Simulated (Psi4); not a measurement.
# CH5Si (SMILES C[SiH2]) at UHSE06/aug-cc-pVDZ, part 2 of 2

Psi4 1.11.

## Step 3: The quartet

calc.in

```
memory 2200 MB

molecule m {
  0 4
  C     -0.122600    -0.803200     0.095200
  Si     0.176200     1.034800     0.314000
  H     -0.204800    -1.054900    -0.966600
  H      0.699200    -1.383300     0.519500
  H     -1.047100    -1.107700     0.589500
  H     -0.951500     1.846400    -0.225700
  H      1.450600     1.468000    -0.326000
  symmetry c1
  no_reorient
  no_com
}

set {
  reference uks
  puream true
  e_convergence 1e-09
  d_convergence 1e-08
  scf_type pk
  dft_radial_points 99
  dft_spherical_points 590
  maxiter 100
}

energy_value, wavefunction = gradient('hse06/aug-cc-pVDZ', return_wfn=True)
oeprop(wavefunction, 'LOWDIN_CHARGES', 'QUADRUPOLE', 'MAYER_INDICES')
```

Started as:

```console
$ psi4 -i calc.in -o calc.out -n 1
```

calc.out:

```text
Psi4 1.11 release

gradient() will perform analytic gradient computation.

   => Loading Basis Set <=

    Name: AUG-CC-PVDZ
    Role: ORBITAL
    Keyword: BASIS

         ---------------------------------------------------------
                                   SCF
                              UKS Reference
                        1 Threads,   2098 MiB Core
         ---------------------------------------------------------

  ==> Geometry <==

    Molecular point group: c1
    Full point group: C1

    Geometry (in Angstrom), charge = 0, multiplicity = 4:

       Center              X                  Y                   Z               Mass
    ------------   -----------------  -----------------  -----------------  -----------------
         C           -0.122600000000    -0.803200000000     0.095200000000    12.000000000000
         SI           0.176200000000     1.034800000000     0.314000000000    27.976926534650
         H           -0.204800000000    -1.054900000000    -0.966600000000     1.007825032230
         H            0.699200000000    -1.383300000000     0.519500000000     1.007825032230
         H           -1.047100000000    -1.107700000000     0.589500000000     1.007825032230
         H           -0.951500000000     1.846400000000    -0.225700000000     1.007825032230
         H            1.450600000000     1.468000000000    -0.326000000000     1.007825032230

  Running in c1 symmetry.

  Rotational constants: A =      2.08979  B =      0.31602  C =      0.30988 [cm^-1]
  Rotational constants: A =  62650.46515  B =   9474.10834  C =   9289.86300 [MHz]
  Nuclear repulsion =   55.683077117445883

  Charge       = 0
  Multiplicity = 4
  Electrons    = 25
  Nalpha       = 14
  Nbeta        = 11

  ==> Algorithm <==

  SCF Algorithm Type is PK.
  DIIS enabled.
  MOM disabled.
  Fractional occupation disabled.
  Guess Type is SAD.
  Energy threshold   = 1.00e-09
  Density threshold  = 1.00e-08
  Integral threshold = 1.00e-12

  ==> Primary Basis <==

  Basis Set: AUG-CC-PVDZ
    Blend: AUG-CC-PVDZ
    Number of shells: 45
    Number of basis functions: 95
    Number of Cartesian functions: 99
    Spherical Harmonics?: true
    Max angular momentum: 2

  ==> DFT Potential <==

   => LibXC <=

    Version 7.1.2

   => Composite Functional: HSE06 <=

    HSE06 Hyb-GGA Exchange-Correlation Functional

    Deriv               =              1
    GGA                 =           TRUE
    Meta                =          FALSE

    Exchange Hybrid     =           TRUE
    MP2 Hybrid          =          FALSE

   => Exchange Functionals <=

    1.0000   short-range part of the PBE (default w=0 gives PBEh) [omega = 0.1100]
    -0.2500   short-range part of the PBE (default w=0 gives PBEh) [omega = 0.1100]

   => Exact (HF) Exchange <=

    -0.2500            HF,LR [omega = 0.1100]
    0.2500               HF

   => Correlation Functionals <=

    1.0000   Perdew, Burke & Ernzerhof

   => LibXC Density Thresholds  <==

    XC_HYB_GGA_XC_HSE06:  1.00E-15

   => Molecular Quadrature <=

    Radial Scheme          =       TREUTLER
    Pruning Scheme         =           NONE
    Nuclear Scheme         =       TREUTLER

    Blocking Scheme        =         OCTREE
    BS radius alpha        =              1
    Pruning alpha          =              1
    Radial Points          =             99
    Spherical Points       =            590
    Total Points           =         393157
    Total Blocks           =           2797
    Max Points             =            256
    Max Functions          =             95
    Weights Tolerance      =       1.00E-15

  ==> Integral Setup <==

  Using in-core PK algorithm.
   Calculation information:
      Number of atoms:                   7
      Number of AO shells:              45
      Number of primitives:            113
      Number of atomic orbitals:        99
      Number of basis functions:        95

      Integral cutoff                 1.00e-12
      Number of threads:                 1

  Performing in-core PK
  Using 31197240 doubles for integral storage.
  We computed 536120 shell quartets total.
  Whereas there are 536130 unique shell quartets.

  Computing range-separated integrals for PK
  We computed 536120 wK shell quartets total.
  Whereas there are 536130 wK unique shell quartets.

  ==> DiskJK: Disk-Based J/K Matrices <==

    J tasked:                  Yes
    K tasked:                  Yes
    wK tasked:                 Yes
    Omega:               1.100E-01
    Memory [MiB]:              621
    Schwarz Cutoff:          1E-12

  Cached 50.0% of DFT collocation blocks in 0.528 [GiB].

  Minimum eigenvalue in the overlap matrix is 5.0865526833E-04.
  Reciprocal condition number of the overlap matrix is 5.1570932373E-05.
    Using symmetric orthogonalization.

  ==> Pre-Iterations <==

  SCF Guess: Superposition of Atomic Densities via on-the-fly atomic UHF (no occupation information).

   -------------------------
    Irrep   Nso     Nmo
   -------------------------
     A         95      95
   -------------------------
    Total      95      95
   -------------------------

  ==> Iterations <==

                        Total Energy        Delta E     RMS |[F,P]|

   @UKS iter SAD:  -329.86200033990508   -3.29862e+02   0.00000e+00
   @UKS iter   1:  -329.69684073500326    1.65160e-01   8.73928e-03 DIIS/ADIIS
   @UKS iter   2:  -328.82850984565448    8.68331e-01   1.29536e-02 DIIS/ADIIS
   @UKS iter   3:  -330.05541369101536   -1.22690e+00   1.86464e-03 DIIS/ADIIS
   @UKS iter   4:  -329.96247873567705    9.29350e-02   3.90352e-03 DIIS/ADIIS
   @UKS iter   5:  -330.07558613997787   -1.13107e-01   2.09610e-03 DIIS/ADIIS
   @UKS iter   6:  -330.10400133690291   -2.84152e-02   1.11878e-03 DIIS/ADIIS
   @UKS iter   7:  -330.11370721747687   -9.70588e-03   4.52433e-04 DIIS/ADIIS
   @UKS iter   8:  -330.11544205711385   -1.73484e-03   1.08628e-04 DIIS/ADIIS
   @UKS iter   9:  -330.11553924630766   -9.71892e-05   3.36723e-05 DIIS
   @UKS iter  10:  -330.11554808511693   -8.83881e-06   1.18715e-05 DIIS
   @UKS iter  11:  -330.11554952337502   -1.43826e-06   5.54520e-06 DIIS
   @UKS iter  12:  -330.11554992121665   -3.97842e-07   2.12696e-06 DIIS
   @UKS iter  13:  -330.11554999422020   -7.30035e-08   5.99751e-07 DIIS
   @UKS iter  14:  -330.11555000304855   -8.82835e-09   2.30915e-07 DIIS
   @UKS iter  15:  -330.11555000822386   -5.17531e-09   1.30675e-07 DIIS
   @UKS iter  16:  -330.11555000860955   -3.85683e-10   8.80374e-08 DIIS
   @UKS iter  17:  -330.11555000880941   -1.99861e-10   5.83535e-08 DIIS
   @UKS iter  18:  -330.11555000892167   -1.12266e-10   3.47199e-08 DIIS
   @UKS iter  19:  -330.11555000897562   -5.39444e-11   9.35564e-09 DIIS
  Energy and wave function converged.
[... 8 lines left out ...]
   @Spin Contamination Metric:   4.181099262E-03
   @S^2 Expected:                3.750000000E+00
   @S^2 Observed:                3.754181099E+00
   @S   Expected:                1.500000000E+00
   @S   Observed:                1.500000000E+00
[... 35 lines left out ...]
    Final Occupation by Irrep:
[... 6 lines left out ...]
  @UKS Final Energy:  -330.11555000897562
[... 3 lines left out ...]
    Nuclear Repulsion Energy =             55.6830771174458832
    One-Electron Energy =                -563.4698384270051292
    Two-Electron Energy =                 199.1359672956230895
    DFT Exchange-Correlation Energy =     -21.4647559950393898
    Empirical Dispersion Energy =           0.0000000000000000
    VV10 Nonlocal Energy =                  0.0000000000000000
    Total Energy =                       -330.1155500089756174
[... 23 lines left out ...]
 Dipole X            :         -3.1341939            3.1702045            0.0360106
 Dipole Y            :        -17.5881277           17.8324006            0.2442728
 Dipole Z            :         -8.6639214            8.6131827           -0.0507387
[... 73 lines left out ...]
    -0.2500            HF,LR [omega = 0.1100]
    0.2500               HF

   => Correlation Functionals <=

    1.0000   Perdew, Burke & Ernzerhof

   => LibXC Density Thresholds  <==

    XC_HYB_GGA_XC_HSE06:  1.00E-15

   => Molecular Quadrature <=

    Radial Scheme          =       TREUTLER
    Pruning Scheme         =           NONE
    Nuclear Scheme         =       TREUTLER

    Blocking Scheme        =         OCTREE
    BS radius alpha        =              1
    Pruning alpha          =              1
    Radial Points          =             99
    Spherical Points       =            590
    Total Points           =         393157
    Total Blocks           =           2797
    Max Points             =            256
    Max Functions          =             95
    Weights Tolerance      =       1.00E-15

  -Total Gradient:
     Atom            X                  Y                   Z
    ------   -----------------  -----------------  -----------------
       1        0.018041250042     0.105952317508     0.032192388126
       2       -0.015132746487    -0.086753884417    -0.034144773081
       3       -0.001004005307    -0.010239872408     0.014971292058
       4       -0.022220504175    -0.012936310153    -0.010823779129
       5        0.016272726708    -0.018957756278    -0.012360800006
       6        0.016226481787     0.009237846162     0.004493200928
       7       -0.012184642413     0.013689280763     0.005670147630

	total time  =          9 seconds =       0.15 minutes

Properties will be evaluated at   0.000000,   0.000000,   0.000000 [a0]
OEProp: No title given, name of density matrix used for the following properties is 'SCF alpha density'

 Multipole Moments:

 ------------------------------------------------------------------------------------
     Multipole            Electronic (a.u.)      Nuclear  (a.u.)        Total (a.u.)
 ------------------------------------------------------------------------------------

 L = 1.  Multiply by 2.5417464519 to convert [e a0] to [Debye]
 Dipole X            :         -3.1341939            3.1702045            0.0360106
 Dipole Y            :        -17.5881277           17.8324006            0.2442728
 Dipole Z            :         -8.6639214            8.6131827           -0.0507387
 Magnitude           :                                                    0.2520722

 L = 2.  Multiply by 1.3450342976 to convert [e a0^2] to [Debye ang]
 Quadrupole XX       :        -41.0107025           18.4326561          -22.5780464
 Quadrupole XY       :        -13.7749867           14.0157959            0.2408092
 Quadrupole XZ       :         -1.5261808            1.3939032           -0.1322776
[... 5 lines of this table left out ...]
 Traceless ZZ        :         31.8708791          -32.7991175           -0.9282384

 ------------------------------------------------------------------------------------
  Lowdin Charges: (a.u.)
   Center  Symbol    Alpha    Beta     Spin     Total
       1     C     3.31229  2.65455  0.65774  0.03316
       2    SI     7.38586  5.98040  1.40546  0.63374
       3     H     0.65717  0.48136  0.17581 -0.13853
       4     H     0.64607  0.48107  0.16500 -0.12714
       5     H     0.64606  0.48119  0.16487 -0.12724
       6     H     0.67633  0.46058  0.21574 -0.13691
       7     H     0.67622  0.46084  0.21538 -0.13706

  Total alpha = 14.00000, Total beta = 11.00000, Total charge = -0.00000

  Mayer Bond Indices:

  Total Bond Index:
  Irrep: 1 Size: 7 x 7

                 1                   2                   3                   4                   5

    1     0.00000000000000     0.35141295343249     0.87305931381168     0.87304562926340     0.87315030342286
    2     0.35141295343249     0.00000000000000     0.11643244535418     0.06556132052706     0.06543839440411
    3     0.87305931381168     0.11643244535418     0.00000000000000     0.05460187741821     0.05455114363620
    4     0.87304562926340     0.06556132052706     0.05460187741821     0.00000000000000     0.03013191848858
    5     0.87315030342286     0.06543839440411     0.05455114363620     0.03013191848858     0.00000000000000
    6    -0.00653428123063     0.87621889255113     0.05471017166424     0.02918162239744     0.04234886264994
    7    -0.00659758422758     0.87630941690673     0.05464289224784     0.04228626619029     0.02911402065919

                 6                   7

    1    -0.00653428123063    -0.00659758422758
    2     0.87621889255113     0.87630941690673
    3     0.05471017166424     0.05464289224784
    4     0.02918162239744     0.04228626619029
    5     0.04234886264994     0.02911402065919
    6     0.00000000000000     0.06427573023333
    7     0.06427573023333     0.00000000000000

  Alpha Contribution:
  Irrep: 1 Size: 7 x 7

                 1                   2                   3                   4                   5

    1     0.00000000000000     0.25094070795585     0.37562024423661     0.37777589468881     0.37783251516276
    2     0.25094070795585     0.00000000000000     0.11415433626501     0.07999554643656     0.07995595074299
    3     0.37562024423661     0.11415433626501     0.00000000000000     0.07817193253510     0.07814906199811
    4     0.37777589468881     0.07999554643656     0.07817193253510     0.00000000000000     0.05350500500881
    5     0.37783251516276     0.07995595074299     0.07814906199811     0.05350500500881     0.00000000000000
    6    -0.01882196145769     0.50612428454528     0.05487823522148     0.02902123194691     0.04065763017547
    7    -0.01879893810919     0.50600480509611     0.05481299409671     0.04060887915622     0.02898425570072

                 6                   7

    1    -0.01882196145769    -0.01879893810919
    2     0.50612428454528     0.50600480509611
    3     0.05487823522148     0.05481299409671
    4     0.02902123194691     0.04060887915622
    5     0.04065763017547     0.02898425570072
    6     0.00000000000000     0.03051735542512
    7     0.03051735542512     0.00000000000000

  Beta Contribution:
  Irrep: 1 Size: 7 x 7

                 1                   2                   3                   4                   5

    1     0.00000000000000     0.10047224547664     0.49743906957507     0.49526973457459     0.49531778826010
    2     0.10047224547664     0.00000000000000     0.00227810908917    -0.01443422590950    -0.01451755633888
    3     0.49743906957507     0.00227810908917     0.00000000000000    -0.02357005511688    -0.02359791836192
    4     0.49526973457459    -0.01443422590950    -0.02357005511688     0.00000000000000    -0.02337308652022
    5     0.49531778826010    -0.01451755633888    -0.02359791836192    -0.02337308652022     0.00000000000000
    6     0.01228768022707     0.37009460800585    -0.00016806355725     0.00016039045053     0.00169123247448
    7     0.01220135388162     0.37030461181062    -0.00017010184887     0.00167738703407     0.00012976495847

                 6                   7

    1     0.01228768022707     0.01220135388162
    2     0.37009460800585     0.37030461181062
    3    -0.00016806355725    -0.00017010184887
    4     0.00016039045053     0.00167738703407
    5     0.00169123247448     0.00012976495847
    6     0.00000000000000     0.03375837480821
    7     0.03375837480821     0.00000000000000

  Atomic Valences:

 #  #
 Irrep: 1
      1:    2.957536334472223
      2:    2.351373423175708
      3:    1.207997844132347
      4:    1.094808634284998
      5:    1.094734643260880
      6:    1.060200998265457
      7:    1.060030742009807

    Psi4 run time: 0:00:57.92
```

Wall time 59 s (1 thread of AMD EPYC 9R45 (Zen 5), shared host); peak memory 1.1 GiB.

## Step 4: Outcome

What follows sums up all 2 parts.

At UHSE06/aug-cc-pVDZ:

```
                                        quantity          value
                           doublet: total energy  -330.39699 Eh
                          doublet: dipole moment         0.92 D
     doublet: HOMO energy (highest over α and β)       -5.51 eV
      doublet: LUMO energy (lowest over α and β)       -2.51 eV
                                   doublet: ⟨S²⟩          0.752
               doublet: largest force on an atom     0.222 eV/Å
                           quartet: total energy  -330.11555 Eh
                          quartet: dipole moment         0.64 D
     quartet: HOMO energy (highest over α and β)       -2.08 eV
                                   quartet: ⟨S²⟩          3.754
               quartet: largest force on an atom     5.769 eV/Å
vertical energy of the quartet above the doublet       7.658 eV
```

At this shape the quartet lies 7.66 eV (177 kcal/mol) above the doublet. Mulliken charges (doublet) run from -0.23 on H3 to +0.41 on C1; in a basis this large or diffuse they mean little.
